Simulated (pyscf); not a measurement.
Thermochemistry of product channels of `[O]=[Hf]([F])[F]` + `[FH]` on the singlet surface, in kcal/mol, from ωB97M-D3(BJ)/def2-TZVP energies (ideal gas, 1 atm, RRHO with modes under 100 cm⁻¹ raised to 100, one conformer, R ln 2 for rigid chiral ones). Single points on ωB97X-D3(BJ)/def2-SVP structures (PySCF, gas phase).

| products | ΔE | ΔH(298 K) | ΔG(298 K) | ΔG(900 K) |
|---|---|---|---|---|
| `[OH][Hf][F]` [singlet] + `[F][F]` | +172.8 | +173.3 | +172.8 | +172.3 |
| `[O]=[HfH][F]` + `[F][F]` | +174.1 | +171.6 | +171.0 | +170.1 |

These are energies of the channels, which say nothing of barriers. Elements past Kr carry the def2 core potentials, without spin-orbit coupling.
